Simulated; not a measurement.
## Lattice constants (Å) in related cells

A. GaAs (zinc blende, F-43m)
B. AlAs (zinc blende, F-43m)

Computed with an electronic-structure code (plane waves, PAW), its PAW set soft_1. Each column's cells are at rest at that level. No structure search was made; lower ones may exist. Distinct lengths of the conventional cell; for sheets those of the run's cell.

| system | PBE |
|---|---|
| A | 5.747 |
| B | 5.728 |

With PBE the first length of A exceeds that of B by 0.019 Å.

The program is a code for electronic structure.
